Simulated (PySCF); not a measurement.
**AlH4: NMR shifts at several levels of theory**

Aim: compute the NMR shifts of AlH4 (`[AlH4-]`) at several levels, and see how far they spread and what each costs.

Computed with PySCF 2.14.0, with density-fitted response routines of our own, on a single molecule in the gas phase. Atoms are numbered from 0 throughout.

## Step 1: The molecule as given

5 atoms, charge -1, multiplicity 1; geometry from: GFN2-xTB.

Bonds of the start (Å): Al0–H1 1.63, Al0–H2 1.63, Al0–H3 1.63, Al0–H4 1.63.

## Step 2: Relaxing the molecule at PBE0-D3(BJ)/def2-SVP

Job settings and geometry (Å):

```
{"job": {"xc": "PBE0", "basis": "def2-SVP", "d3": "d3bj", "grid": 1, "kind": "geom"}, "charge": -1, "multiplicity": 1}
Al     0.003730     0.001710    -0.007050
H      0.615800     1.173530    -0.955490
H     -1.069810     0.648890     1.031490
H      1.208660    -0.705680     0.828820
H     -0.741130    -1.112750    -0.932150
```

Output:

```text
step   0  E = -244.63750570  max force = 0.003846
step   1  E = -244.63794369  max force = 0.000120
step   2  E = -244.63794413  max force = 0.000020
optimisation converged
```

Wall time 1.9 s (1 thread, shared host).

Along the way:

```
step  energy from step 0 (eV)  largest force component (eV/Å)
   0                   0.0000                          0.1978
   1                  -0.0119                          0.0062
   2                  -0.0119                          0.0010
```

Distances of close pairs at the start and the end, largest changes first:

```
  bond  before (Å)  after (Å)  change (Å)
Al0–H1       1.627      1.651      +0.024
Al0–H2       1.628      1.651      +0.023
Al0–H3       1.628      1.651      +0.023
Al0–H4       1.629      1.651      +0.022
```

The next job starts from the end point, and lists it.

```
                         at the end point                   value
  point group (found at 0.08 Å tolerance)                      Td
rotational constants (GHz, main isotopes)  69.021, 69.005, 69.001
```

## Step 3: NMR shieldings: PBE/pcSseg-2

Job settings and geometry (Å):

```
{"job": {"kind": "nmr", "xc": "PBE", "basis": "pcSseg-2", "pop": false}, "charge": -1, "multiplicity": 1}
Al     0.003496     0.001299    -0.006877
H      0.623103     1.190723    -0.969276
H     -1.084497     0.656757     1.047481
H      1.226709    -0.715016     0.838982
H     -0.751561    -1.128063    -0.944690
```

Method: GIAO PBE/pcSseg-2 NMR shielding, non-relativistic, gas phase.

Output:

```text
coarse grid: 4104 points
cycle   1  E = -244.6634643681  dE = -3.427e-01  |g| = 2.401e-01  |ddm| = 1.513e+00
cycle   2  E = -244.6804470784  dE = -1.698e-02  |g| = 1.668e-01  |ddm| = 7.574e-01
cycle   3  E = -244.6971562522  dE = -1.671e-02  |g| = 4.137e-02  |ddm| = 3.297e-01
cycle   4  E = -244.6975900623  dE = -4.338e-04  |g| = 3.063e-03  |ddm| = 4.402e-02
cycle   5  E = -244.6975907259  dE = -6.636e-07  |g| = 7.221e-04  |ddm| = 3.284e-03
final grid: 33384 points
cycle   6  E = -244.7038154872  dE = -6.814e-06  |g| = 8.506e-04  |ddm| = 7.270e-03
cycle   7  E = -244.7038155067  dE = -1.949e-08  |g| = 3.831e-04  |ddm| = 2.666e-04
cycle   8  E = -244.7038155146  dE = -7.881e-09  |g| = 4.469e-05  |ddm| = 1.331e-04
cycle   9  E = -244.7038155148  dE = -2.077e-10  |g| = 1.009e-05  |ddm| = 4.416e-05
converged SCF energy = -244.7038155148

GIAO shielding tensors (ppm)
atom      isotropic    diamagn.    paramagn.     s11        s22        s33       span
  0 Al     478.434     793.728    -315.294    478.395    478.443    478.465      0.070
  1 H       27.916      28.833      -0.917     26.366     26.366     31.017      4.651
  2 H       27.916      28.832      -0.916     26.365     26.366     31.016      4.651
  3 H       27.916      28.833      -0.917     26.365     26.366     31.017      4.651
  4 H       27.915      28.833      -0.917     26.365     26.366     31.016      4.651
```

Run time: 3.3 s. Hardware: 1 thread, shared host.

The references, computed at this level on geometries of the same kind, shield at (ppm): ¹H TMS 31.18, ²⁷Al AlH4- 478.4. Their shielding less the atom's gives the shift. The references are single molecules in the gas phase. Shifts against hydride references such as AlH4− lie on their own scale. This molecule is itself the reference for ²⁷Al, where its shift is zero by definition. Atoms listed in one row are averaged.

```
         atoms               environment  σ (ppm)  δ (ppm)
H1, H2, H3, H4  hydrogen on an aluminium    27.92     3.26
           Al0   aluminium bonded to 4 H    478.4      0.0
```

## Step 4: Shielding tensors: KT2/pcSseg-2

Job settings and geometry (Å):

```
{"job": {"kind": "nmr", "xc": "KT2", "basis": "pcSseg-2", "pop": false}, "charge": -1, "multiplicity": 1}
Al     0.003496     0.001299    -0.006877
H      0.623103     1.190723    -0.969276
H     -1.084497     0.656757     1.047481
H      1.226709    -0.715016     0.838982
H     -0.751561    -1.128063    -0.944690
```

Level: GIAO KT2/pcSseg-2 NMR shielding, non-relativistic, gas phase.

Output:

```text
coarse grid: 4104 points
cycle   1  E = -247.0431438344  dE = -3.354e-01  |g| = 2.559e-01  |ddm| = 1.493e+00
cycle   2  E = -247.0600465069  dE = -1.690e-02  |g| = 2.085e-01  |ddm| = 7.771e-01
cycle   3  E = -247.0792729515  dE = -1.923e-02  |g| = 2.938e-02  |ddm| = 3.289e-01
cycle   4  E = -247.0795422980  dE = -2.693e-04  |g| = 2.592e-03  |ddm| = 3.562e-02
cycle   5  E = -247.0795455363  dE = -3.238e-06  |g| = 7.290e-04  |ddm| = 6.219e-03
final grid: 33384 points
cycle   6  E = -247.0944793391  dE = -4.231e-05  |g| = 8.130e-03  |ddm| = 8.161e-03
cycle   7  E = -247.0944816423  dE = -2.303e-06  |g| = 4.231e-03  |ddm| = 2.885e-03
cycle   8  E = -247.0944825824  dE = -9.401e-07  |g| = 1.512e-04  |ddm| = 1.086e-03
cycle   9  E = -247.0944825871  dE = -4.636e-09  |g| = 4.993e-05  |ddm| = 2.420e-04
cycle  10  E = -247.0944825883  dE = -1.218e-09  |g| = 2.077e-06  |ddm| = 8.141e-05
cycle  11  E = -247.0944825883  dE = -7.390e-13  |g| = 3.102e-07  |ddm| = 3.803e-06
converged SCF energy = -247.0944825883

GIAO shielding tensors (ppm)
atom      isotropic    diamagn.    paramagn.     s11        s22        s33       span
  0 Al     492.953     796.266    -303.313    492.914    492.962    492.982      0.068
  1 H       27.974      28.829      -0.855     26.412     26.413     31.098      4.686
  2 H       27.974      28.829      -0.855     26.412     26.412     31.098      4.686
  3 H       27.974      28.829      -0.855     26.412     26.413     31.098      4.686
  4 H       27.974      28.829      -0.855     26.412     26.412     31.097      4.686
```

Wall time 3.6 s (1 thread, shared host).

Key values: δ Al0 0.0, H1 3.20 ppm (means over like atoms).

## Step 5: NMR shieldings: KT3/pcSseg-2

Job settings and geometry (Å):

```
{"job": {"kind": "nmr", "xc": "KT3", "basis": "pcSseg-2", "pop": false}, "charge": -1, "multiplicity": 1}
Al     0.003496     0.001299    -0.006877
H      0.623103     1.190723    -0.969276
H     -1.084497     0.656757     1.047481
H      1.226709    -0.715016     0.838982
H     -0.751561    -1.128063    -0.944690
```

Level: GIAO KT3/pcSseg-2 NMR shielding, non-relativistic, gas phase.

Output:

```text
coarse grid: 4104 points
cycle   1  E = -246.8785585398  dE = -3.426e-01  |g| = 2.582e-01  |ddm| = 1.524e+00
cycle   2  E = -246.8929047170  dE = -1.435e-02  |g| = 2.039e-01  |ddm| = 8.091e-01
cycle   3  E = -246.9146838566  dE = -2.178e-02  |g| = 2.953e-02  |ddm| = 3.757e-01
cycle   4  E = -246.9149674811  dE = -2.836e-04  |g| = 5.083e-03  |ddm| = 3.759e-02
cycle   5  E = -246.9149757794  dE = -8.298e-06  |g| = 9.903e-04  |ddm| = 6.264e-03
final grid: 33384 points
cycle   6  E = -246.9292852089  dE = -4.985e-05  |g| = 1.019e-02  |ddm| = 9.049e-03
cycle   7  E = -246.9292881179  dE = -2.909e-06  |g| = 5.782e-03  |ddm| = 3.967e-03
cycle   8  E = -246.9292902200  dE = -2.102e-06  |g| = 4.051e-04  |ddm| = 2.504e-03
cycle   9  E = -246.9292902841  dE = -6.401e-08  |g| = 4.092e-05  |ddm| = 6.466e-04
cycle  10  E = -246.9292902850  dE = -9.243e-10  |g| = 3.493e-06  |ddm| = 7.601e-05
converged SCF energy = -246.9292902850

GIAO shielding tensors (ppm)
atom      isotropic    diamagn.    paramagn.     s11        s22        s33       span
  0 Al     499.480     795.177    -295.697    499.445    499.489    499.507      0.062
  1 H       28.348      29.302      -0.954     26.825     26.825     31.395      4.570
  2 H       28.348      29.302      -0.954     26.825     26.825     31.394      4.569
  3 H       28.348      29.302      -0.954     26.825     26.825     31.394      4.570
  4 H       28.348      29.302      -0.954     26.824     26.825     31.394      4.569
```

Wall time 2.9 s (1 thread, shared host).

This run: δ Al0 0.0, H1 3.01 ppm (means over like atoms).

## Step 6: NMR shieldings: B3LYP/pcSseg-2

Job settings and geometry (Å):

```
{"job": {"kind": "nmr", "xc": "B3LYP", "basis": "pcSseg-2", "pop": false}, "charge": -1, "multiplicity": 1}
Al     0.003496     0.001299    -0.006877
H      0.623103     1.190723    -0.969276
H     -1.084497     0.656757     1.047481
H      1.226709    -0.715016     0.838982
H     -0.751561    -1.128063    -0.944690
```

With the program's defaults for keys left out, this is: GIAO B3LYP/pcSseg-2 NMR shielding, non-relativistic, gas phase.

Output:

```text
coarse grid: 4104 points
cycle   1  E = -244.8646520407  dE = -4.008e-01  |g| = 2.064e-01  |ddm| = 1.500e+00
cycle   2  E = -244.8842925596  dE = -1.964e-02  |g| = 9.719e-02  |ddm| = 6.191e-01
cycle   3  E = -244.8893987751  dE = -5.106e-03  |g| = 2.301e-02  |ddm| = 1.805e-01
cycle   4  E = -244.8895304894  dE = -1.317e-04  |g| = 3.751e-03  |ddm| = 2.677e-02
cycle   5  E = -244.8895315286  dE = -1.039e-06  |g| = 5.805e-04  |ddm| = 3.500e-03
final grid: 33384 points
cycle   6  E = -244.8933931364  dE = -3.249e-06  |g| = 9.527e-04  |ddm| = 5.554e-03
cycle   7  E = -244.8933932729  dE = -1.365e-07  |g| = 7.645e-04  |ddm| = 1.947e-03
cycle   8  E = -244.8933934056  dE = -1.327e-07  |g| = 2.742e-05  |ddm| = 7.281e-04
cycle   9  E = -244.8933934059  dE = -3.257e-10  |g| = 7.222e-06  |ddm| = 5.756e-05
converged SCF energy = -244.8933934059

GIAO shielding tensors (ppm)
atom      isotropic    diamagn.    paramagn.     s11        s22        s33       span
  0 Al     478.225     792.297    -314.072    478.187    478.234    478.255      0.068
  1 H       28.227      28.944      -0.717     26.668     26.668     31.346      4.679
  2 H       28.227      28.943      -0.716     26.668     26.668     31.346      4.678
  3 H       28.227      28.944      -0.716     26.667     26.668     31.346      4.679
  4 H       28.227      28.944      -0.717     26.667     26.668     31.345      4.678
```

Run time: 1.8 s. Hardware: 1 thread, shared host.

In short: δ Al0 0.0, H1 3.16 ppm (means over like atoms).

## Step 7: NMR shieldings: mPW1PW91/pcSseg-2

Job settings and geometry (Å):

```
{"job": {"kind": "nmr", "xc": "mPW1PW91", "basis": "pcSseg-2", "pop": false}, "charge": -1, "multiplicity": 1}
Al     0.003496     0.001299    -0.006877
H      0.623103     1.190723    -0.969276
H     -1.084497     0.656757     1.047481
H      1.226709    -0.715016     0.838982
H     -0.751561    -1.128063    -0.944690
```

Method: GIAO mPW1PW91/pcSseg-2 NMR shielding, non-relativistic, gas phase.

Output:

```text
coarse grid: 4104 points
cycle   1  E = -244.8361573860  dE = -4.113e-01  |g| = 1.949e-01  |ddm| = 1.464e+00
cycle   2  E = -244.8558734245  dE = -1.972e-02  |g| = 7.977e-02  |ddm| = 5.722e-01
cycle   3  E = -244.8591651988  dE = -3.292e-03  |g| = 2.105e-02  |ddm| = 1.353e-01
cycle   4  E = -244.8592637517  dE = -9.855e-05  |g| = 3.436e-03  |ddm| = 2.310e-02
cycle   5  E = -244.8592647660  dE = -1.014e-06  |g| = 5.044e-04  |ddm| = 4.535e-03
final grid: 33384 points
cycle   6  E = -244.8632339757  dE = -4.774e-06  |g| = 6.352e-04  |ddm| = 1.050e-02
cycle   7  E = -244.8632340119  dE = -3.626e-08  |g| = 2.706e-04  |ddm| = 1.079e-03
cycle   8  E = -244.8632340163  dE = -4.433e-09  |g| = 3.053e-05  |ddm| = 1.340e-04
cycle   9  E = -244.8632340165  dE = -1.565e-10  |g| = 5.360e-06  |ddm| = 6.427e-05
converged SCF energy = -244.8632340165

GIAO shielding tensors (ppm)
atom      isotropic    diamagn.    paramagn.     s11        s22        s33       span
  0 Al     484.365     792.820    -308.455    484.327    484.374    484.395      0.068
  1 H       28.094      28.871      -0.777     26.511     26.512     31.257      4.746
  2 H       28.093      28.870      -0.777     26.511     26.512     31.257      4.745
  3 H       28.093      28.871      -0.777     26.511     26.512     31.257      4.746
  4 H       28.093      28.871      -0.778     26.511     26.511     31.256      4.745
```

Run time: 2 s. Hardware: 1 thread, shared host.

Key values: δ Al0 0.0, H1 3.20 ppm (means over like atoms).

## Step 8: NMR shieldings: WP04/pcSseg-2

Job settings and geometry (Å):

```
{"job": {"kind": "nmr", "xc": "WP04", "basis": "pcSseg-2", "pop": false}, "charge": -1, "multiplicity": 1}
Al     0.003496     0.001299    -0.006877
H      0.623103     1.190723    -0.969276
H     -1.084497     0.656757     1.047481
H      1.226709    -0.715016     0.838982
H     -0.751561    -1.128063    -0.944690
```

With the program's defaults for keys left out, this is: GIAO WP04/pcSseg-2 NMR shielding, non-relativistic, gas phase.

Output:

```text
coarse grid: 4104 points
cycle   1  E = -248.0390870860  dE = -4.545e-01  |g| = 2.736e-01  |ddm| = 1.540e+00
cycle   2  E = -248.0644679368  dE = -2.538e-02  |g| = 1.433e-01  |ddm| = 6.544e-01
cycle   3  E = -248.0706883221  dE = -6.220e-03  |g| = 2.546e-02  |ddm| = 1.851e-01
cycle   4  E = -248.0708177382  dE = -1.294e-04  |g| = 2.915e-03  |ddm| = 2.484e-02
cycle   5  E = -248.0708198193  dE = -2.081e-06  |g| = 7.298e-04  |ddm| = 5.831e-03
final grid: 33384 points
cycle   6  E = -248.0762297466  dE = -5.480e-06  |g| = 6.810e-04  |ddm| = 6.446e-03
cycle   7  E = -248.0762298899  dE = -1.433e-07  |g| = 4.400e-04  |ddm| = 1.867e-03
cycle   8  E = -248.0762299703  dE = -8.035e-08  |g| = 8.264e-05  |ddm| = 6.541e-04
cycle   9  E = -248.0762299708  dE = -5.463e-10  |g| = 8.585e-06  |ddm| = 3.745e-05
converged SCF energy = -248.0762299708

GIAO shielding tensors (ppm)
atom      isotropic    diamagn.    paramagn.     s11        s22        s33       span
  0 Al     478.766     793.923    -315.158    478.732    478.772    478.792      0.060
  1 H       29.202      30.019      -0.817     27.698     27.699     32.209      4.511
  2 H       29.202      30.020      -0.818     27.698     27.698     32.209      4.511
  3 H       29.202      30.020      -0.818     27.698     27.699     32.209      4.511
  4 H       29.202      30.020      -0.818     27.698     27.698     32.208      4.510
```

Run time: 1.9 s. Hardware: 1 thread, shared host.

Key values: δ Al0 0.0, H1 2.41 ppm (means over like atoms).

[end of part 1 of 2]
